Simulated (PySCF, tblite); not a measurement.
# C5H8: changes of charge, part 2 of 2

tblite 0.8.0 and PySCF 2.14.0. Atoms count from 0. The steps go on from the part before.

### Step 11. Harmonic vibrations (C₅H₈+ (doublet), [CH2][CH+]/C=C/C): PBE0-D3(BJ)/def2-SVP

Job settings and geometry (Å):

```
{"job": {"xc": "PBE0", "basis": "def2-SVP", "d3": "d3bj", "grid": 2, "kind": "hessian"}, "charge": 1, "multiplicity": 2}
C     -2.617964     0.544310     0.183145
C     -1.478768    -0.149574    -0.188187
C     -0.201040     0.220651     0.260519
C      0.944370    -0.482573    -0.116714
C      2.301564    -0.162219     0.304015
H     -3.606325     0.242863    -0.175195
H     -2.559480     1.413635     0.846250
H     -1.574924    -1.015295    -0.853266
H     -0.097742     1.085707     0.926080
H      0.810752    -1.344609    -0.784693
H      2.373396     0.702481     0.974698
H      2.758217    -1.053697     0.777903
H      2.931803    -0.001734    -0.593603
```

The log of the run:

```text
coarse grid: 10392 points
cycle   1  E = -194.5876919738  dE =  5.930e-01  |g| = 1.449e-01  |ddm| = 2.517e+00
cycle   2  E = -194.5912169754  dE = -3.525e-03  |g| = 1.397e-01  |ddm| = 3.882e-01
cycle   3  E = -194.6011250072  dE = -9.908e-03  |g| = 2.875e-02  |ddm| = 1.456e-01
cycle   4  E = -194.6014890983  dE = -3.641e-04  |g| = 2.136e-02  |ddm| = 4.738e-02
cycle   5  E = -194.6018133625  dE = -3.243e-04  |g| = 4.452e-03  |ddm| = 2.643e-02
cycle   6  E = -194.6018629029  dE = -4.954e-05  |g| = 2.140e-03  |ddm| = 1.332e-02
cycle   7  E = -194.6018699459  dE = -7.043e-06  |g| = 1.384e-03  |ddm| = 5.575e-03
final grid: 99016 points
cycle   8  E = -194.6314312347  dE = -2.223e-05  |g| = 4.437e-03  |ddm| = 2.134e-02
cycle   9  E = -194.6314316460  dE = -4.112e-07  |g| = 4.470e-03  |ddm| = 8.214e-03
cycle  10  E = -194.6314421819  dE = -1.054e-05  |g| = 6.228e-04  |ddm| = 4.127e-03
cycle  11  E = -194.6314423977  dE = -2.158e-07  |g| = 9.283e-05  |ddm| = 6.556e-04
cycle  12  E = -194.6314424118  dE = -1.412e-08  |g| = 4.924e-05  |ddm| = 2.076e-04
cycle  13  E = -194.6314424164  dE = -4.656e-09  |g| = 3.539e-05  |ddm| = 1.282e-04
cycle  14  E = -194.6314424180  dE = -1.567e-09  |g| = 1.433e-05  |ddm| = 8.653e-05
cycle  15  E = -194.6314424182  dE = -2.368e-10  |g| = 6.455e-06  |ddm| = 3.453e-05
cycle  16  E = -194.6314424183  dE = -2.893e-11  |g| = 1.261e-06  |ddm| = 9.758e-06
converged SCF energy = -194.6314424183

mode    cm-1
  1     121.8
  2     169.7
  3     198.4
  4     257.4
  5     451.2
  6     483.9
  7     502.7
  8     800.3
  9     901.1
 10     903.8
 11     985.9
 12    1005.1
 13    1014.1
 14    1030.2
 15    1173.3
 16    1264.6
 17    1280.9
 18    1285.0
 19    1299.8
 20    1329.3
 21    1397.1
 22    1407.8
 23    1472.4
 24    1539.6
 25    1690.0
 26    3014.8
 27    3072.1
 28    3173.1
 29    3176.9
 30    3194.6
 31    3201.2
 32    3202.8
 33    3296.1
ZPE 294.863  H(298)-E 313.956  G(298)-E 216.930 kJ/mol  S 325.43 J/(mol K)
```

Wall time 5.6 min (1 thread of Intel Xeon Platinum 8375C at 2.90GHz, shared host); peak memory 1.8 GiB.

Zero-point energy 294.86 kJ/mol (xTB gave 281.25).

### Step 12. Single point (C₅H₈): wB97X-D3(BJ)/ma-def2-TZVP

Geometry: PBE0-D3(BJ)/def2-SVP, that of another charge or spin state.

Settings changed since step 11:

```diff
@@ -1,2 +1,2 @@
-{"job": {"xc": "PBE0", "basis": "def2-SVP", "d3": "d3bj", "grid": 2, "kind": "hessian"}, "charge": 1, "multiplicity": 2}
+{"job": {"kind": "sp", "xc": "wB97X", "basis": "ma-def2-TZVP", "d3": "d3bj", "grid": 2}, "charge": 0, "multiplicity": 1}
 C     -2.617964     0.544310     0.183145
```

The log of the run:

```text
coarse grid: 10392 points
cycle   1  E = -195.4697645035  dE =  5.631e-01  |g| = 2.252e-01  |ddm| = 2.850e+00
cycle   2  E = -195.4853352770  dE = -1.557e-02  |g| = 1.102e-01  |ddm| = 4.310e-01
cycle   3  E = -195.4881269887  dE = -2.792e-03  |g| = 4.886e-02  |ddm| = 1.384e-01
cycle   4  E = -195.4887845875  dE = -6.576e-04  |g| = 1.744e-02  |ddm| = 6.500e-02
cycle   5  E = -195.4888701184  dE = -8.553e-05  |g| = 2.635e-03  |ddm| = 2.194e-02
cycle   6  E = -195.4888768264  dE = -6.708e-06  |g| = 7.907e-04  |ddm| = 8.826e-03
final grid: 99016 points
cycle   7  E = -195.4722155215  dE = -3.847e-05  |g| = 2.477e-03  |ddm| = 7.380e-02
cycle   8  E = -195.4722167121  dE = -1.191e-06  |g| = 1.440e-03  |ddm| = 8.017e-03
cycle   9  E = -195.4722171922  dE = -4.801e-07  |g| = 2.594e-04  |ddm| = 1.720e-03
cycle  10  E = -195.4722172127  dE = -2.045e-08  |g| = 1.768e-04  |ddm| = 7.226e-04
cycle  11  E = -195.4722172211  dE = -8.424e-09  |g| = 2.409e-05  |ddm| = 1.806e-04
converged SCF energy = -195.4722172211
```

Run time: 18 s. Hardware: 1 thread of Intel Xeon Platinum 8375C at 2.90GHz, shared host; peak memory 0.74 GiB.

### Step 13. Single point (C₅H₈+ (doublet), [CH2][CH+]/C=C/C): wB97X-D3(BJ)/ma-def2-TZVP

Geometry: PBE0-D3(BJ)/def2-SVP.

Settings changed since step 12:

```diff
@@ -1,2 +1,2 @@
-{"job": {"kind": "sp", "xc": "wB97X", "basis": "ma-def2-TZVP", "d3": "d3bj", "grid": 2}, "charge": 0, "multiplicity": 1}
+{"job": {"kind": "sp", "xc": "wB97X", "basis": "ma-def2-TZVP", "d3": "d3bj", "grid": 2}, "charge": 1, "multiplicity": 2}
 C     -2.617964     0.544310     0.183145
```

The log of the run:

```text
final grid: 99016 points
cycle   1  E = -195.1655299995  dE = -2.607e-02  |g| = 1.332e-01  |ddm| = 3.773e-01
cycle   2  E = -195.1721108920  dE = -6.581e-03  |g| = 8.049e-02  |ddm| = 1.986e-01
cycle   3  E = -195.1755633710  dE = -3.452e-03  |g| = 1.322e-02  |ddm| = 7.002e-02
cycle   4  E = -195.1758138167  dE = -2.504e-04  |g| = 8.166e-03  |ddm| = 1.590e-02
cycle   5  E = -195.1760183230  dE = -2.045e-04  |g| = 2.725e-03  |ddm| = 2.013e-02
cycle   6  E = -195.1760483763  dE = -3.005e-05  |g| = 1.289e-03  |ddm| = 8.165e-03
cycle   7  E = -195.1760526613  dE = -4.285e-06  |g| = 5.593e-04  |ddm| = 3.306e-03
cycle   8  E = -195.1760537318  dE = -1.071e-06  |g| = 2.759e-04  |ddm| = 1.562e-03
cycle   9  E = -195.1760540665  dE = -3.347e-07  |g| = 1.863e-04  |ddm| = 7.246e-04
cycle  10  E = -195.1760542428  dE = -1.763e-07  |g| = 9.111e-05  |ddm| = 6.884e-04
cycle  11  E = -195.1760542729  dE = -3.009e-08  |g| = 3.187e-05  |ddm| = 2.928e-04
cycle  12  E = -195.1760542773  dE = -4.393e-09  |g| = 7.970e-06  |ddm| = 1.531e-04
converged SCF energy = -195.1760542773
```

Wall time 32 s (1 thread of Intel Xeon Platinum 8375C at 2.90GHz, shared host); peak memory 0.8 GiB.

### Step 14. Single point (C5H8): wB97X-D3(BJ)/ma-def2-TZVP in N,N-dimethylformamide

Geometry: PBE0-D3(BJ)/def2-SVP.

Job settings and geometry (Å):

```
{"job": {"kind": "sp", "xc": "wB97X", "basis": "ma-def2-TZVP", "d3": "d3bj", "grid": 2, "solvent": "N,N-dimethylformamide"}, "charge": 0, "multiplicity": 1}
C     -2.618143     0.538153     0.206765
C     -1.520826    -0.135363    -0.167582
C     -0.168862     0.193377     0.248964
C      0.924830    -0.487714    -0.131766
C      2.322134    -0.174352     0.277854
H     -3.613502     0.247480    -0.136571
H     -2.552432     1.404922     0.871913
H     -1.626095    -0.999291    -0.835419
H     -0.054617     1.056530     0.917495
H      0.790004    -1.347955    -0.800823
H      2.364739     0.695527     0.949529
H      2.788144    -1.030355     0.795057
H      2.956756     0.038546    -0.599355
```

The log of the run:

```text
final grid: 99016 points
cycle   1  E = -195.4862391737  dE = -3.259e-04  |g| = 1.134e-02  |ddm| = 2.056e-01
cycle   2  E = -195.4862785597  dE = -3.939e-05  |g| = 7.298e-03  |ddm| = 5.529e-02
cycle   3  E = -195.4862937204  dE = -1.516e-05  |g| = 2.214e-03  |ddm| = 1.153e-02
cycle   4  E = -195.4862962749  dE = -2.555e-06  |g| = 9.248e-04  |ddm| = 9.559e-03
cycle   5  E = -195.4862967535  dE = -4.785e-07  |g| = 1.840e-04  |ddm| = 3.296e-03
cycle   6  E = -195.4862967982  dE = -4.479e-08  |g| = 6.605e-05  |ddm| = 1.081e-03
cycle   7  E = -195.4862968014  dE = -3.160e-09  |g| = 2.588e-05  |ddm| = 1.816e-04
converged SCF energy = -195.4862968014
```

It took 11 s on 1 thread of Intel Xeon Platinum 8375C at 2.90GHz, shared host; peak memory 0.82 GiB.

### Step 15. Single point (C₅H₈+ (doublet), [CH2][CH+]/C=C/C): wB97X-D3(BJ)/ma-def2-TZVP in N,N-dimethylformamide

Geometry: PBE0-D3(BJ)/def2-SVP.

Job settings and geometry (Å):

```
{"job": {"kind": "sp", "xc": "wB97X", "basis": "ma-def2-TZVP", "d3": "d3bj", "grid": 2, "solvent": "N,N-dimethylformamide"}, "charge": 1, "multiplicity": 2}
C     -2.617964     0.544310     0.183145
C     -1.478768    -0.149574    -0.188187
C     -0.201040     0.220651     0.260519
C      0.944370    -0.482573    -0.116714
C      2.301564    -0.162219     0.304015
H     -3.606325     0.242863    -0.175195
H     -2.559480     1.413635     0.846250
H     -1.574924    -1.015295    -0.853266
H     -0.097742     1.085707     0.926080
H      0.810752    -1.344609    -0.784693
H      2.373396     0.702481     0.974698
H      2.758217    -1.053697     0.777903
H      2.931803    -0.001734    -0.593603
```

The log of the run:

```text
final grid: 99016 points
cycle   1  E = -195.2625476266  dE = -4.594e-04  |g| = 7.200e-03  |ddm| = 2.020e-01
cycle   2  E = -195.2625884251  dE = -4.080e-05  |g| = 4.229e-03  |ddm| = 5.193e-02
cycle   3  E = -195.2625998468  dE = -1.142e-05  |g| = 1.492e-03  |ddm| = 8.296e-03
cycle   4  E = -195.2626026482  dE = -2.801e-06  |g| = 3.632e-04  |ddm| = 9.074e-03
cycle   5  E = -195.2626029776  dE = -3.294e-07  |g| = 2.483e-04  |ddm| = 8.758e-04
cycle   6  E = -195.2626031342  dE = -1.565e-07  |g| = 1.137e-04  |ddm| = 6.051e-04
cycle   7  E = -195.2626031998  dE = -6.569e-08  |g| = 6.323e-05  |ddm| = 4.375e-04
cycle   8  E = -195.2626032150  dE = -1.513e-08  |g| = 2.921e-05  |ddm| = 1.816e-04
cycle   9  E = -195.2626032200  dE = -5.032e-09  |g| = 1.312e-05  |ddm| = 1.352e-04
converged SCF energy = -195.2626032200
```

It took 20 s on 1 thread of Intel Xeon Platinum 8375C at 2.90GHz, shared host; peak memory 0.82 GiB.

### Step 16. Changes of charge: wB97X-D3(BJ)/ma-def2-TZVP

This step combines the energies above: geometries from PBE0-D3(BJ)/def2-SVP, zero-point and thermal terms from PBE0-D3(BJ)/def2-SVP.

Job settings and geometry (Å):

```
{"job": {"kind": "rx", "dirs": [1], "geom": {"xc": "PBE0", "basis": "def2-SVP", "d3": "d3bj", "grid": 1}, "hess": 1, "level": {"xc": "wB97X", "basis": "ma-def2-TZVP", "d3": "d3bj", "solvents": ["N,N-dimethylformamide"]}}, "charge": 0, "multiplicity": 1}
C     -2.618143     0.538153     0.206765
C     -1.520826    -0.135363    -0.167582
C     -0.168862     0.193377     0.248964
C      0.924830    -0.487714    -0.131766
C      2.322134    -0.174352     0.277854
H     -3.613502     0.247480    -0.136571
H     -2.552432     1.404922     0.871913
H     -1.626095    -0.999291    -0.835419
H     -0.054617     1.056530     0.917495
H      0.790004    -1.347955    -0.800823
H      2.364739     0.695527     0.949529
H      2.788144    -1.030355     0.795057
H      2.956756     0.038546    -0.599355
```

Output (the driver's rows laid out field by field):

```text
ionisation and electron attachment, wB97X-D3(BJ)/ma-def2-TZVP // PBE0-D3(BJ)/def2-SVP

row 1
  change                  oxidation
  charge                  1
  multiplicity            2
  vertical_ev             8.4981
  vertical_s2             0.784
  formula                 C5H8
  smiles                  [CH2][CH+]/C=C/C
  kept                    yes
  pieces                  1
  point_group             Cs
  adiabatic_electronic_ev 8.332
  adiabatic_ev            8.3009
  free_energy_ev          8.2767
  s2                      0.79
  bonds_moved             2 3 1.344 1.396; 1 2 1.452 1.404; 0 1 1.341 1.385; 3 4 1.489 1.457
  spin_on                 0 C 0.511; 3 C 0.37; 2 C 0.137
  charge_moved            0 C 0.216; 3 C 0.213; 2 C 0.086
  vertical_back_ev        8.059
  relaxation_parent_ev    0.273
  relaxation_ion_ev       0.1661
  reorganisation_ev       0.4391
  solution                solvent N,N-dimethylformamide, absolute_potential_v 6.0317, solvation_parent_kj -10.62, solvation_ion_kj -227.23
```

Run time: 11 min. Hardware: 1 thread of Intel Xeon Platinum 8375C at 2.90GHz, shared host; peak memory 0.82 GiB.

Energy taken up on oxidation, or given off on reduction (eV; adiabatic with zero-point energy):

```tsv
change	product	vertical	adiabatic	free energy	reorganisation	⟨S²⟩
oxidation (multiplicity 2)	[CH2][CH+]/C=C/C	8.50	8.30	8.28	0.44	0.79
```

On oxidation to multiplicity 2 charge changes most on C0 (+0.22 e), C3 (+0.21 e), C2 (+0.09 e); the spin sits on C0 (0.51), C3 (0.37), C2 (0.14); the bond C2–C3 goes from 1.344 to 1.396 Å; the absolute potential is 6.03 V in N,N-dimethylformamide.

### Step 17. Outcome

This closing draws on all 2 parts.

```
                                     quantity                                value
    strongest single infrared mode (GFN2-xTB)                3061 cm⁻¹, 149 km/mol
                 zero-point energy (GFN2-xTB)                        69.5 kcal/mol
                                  point group                                   Cs
         rotational constants (main isotopes)                28.64, 2.16, 2.03 GHz
        surface potential, least and greatest                   -0.77 V and 0.78 V
ionisation energy (wB97X-D3(BJ)/ma-def2-TZVP)  vertical 8.50 eV, adiabatic 8.30 eV
```

All 33 modes are real, so the xTB geometry is a minimum. The strongest single mode, at 3061 cm⁻¹, is spread over several atoms, H8, H7, H9 among them. Unscaled tight-binding wavenumbers are off by several per cent, some by more. Its intensities can rank the bands wrongly. Relaxing lowered the energy by 0.046 eV in 3 steps; the close pair that moved most is C0–H6, from 1.078 to 1.095 Å (PBE0/def2-SVP). At wB97X-D3(BJ)/ma-def2-TZVP, relaxation with the zero-point term after oxidation moves the energy taken up from 8.50 eV (vertical) to 8.30 eV (adiabatic, with zero-point energy).
